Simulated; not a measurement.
# Energy of hypothetical simple cubic Si (space group No. 221, one atom per cell) less that of diamond-structure Si, by level of theory

No measured value is used here.

**Question.** Put these levels in order of the energy of Si (space group No. 221) less that of diamond-structure Si that they give for Si, smallest first: PBE, PBE-D3(BJ), PBEsol, r²SCAN.

**Answer.** PBEsol (264 meV/atom), PBE-D3(BJ) (270 meV/atom), PBE (352 meV/atom), r²SCAN (475 meV/atom)

Each level is taken at its own relaxed cell. The program's density-functional and Hartree–Fock values are scalar-relativistic unless marked +SOC, with PAW data made under PBE.
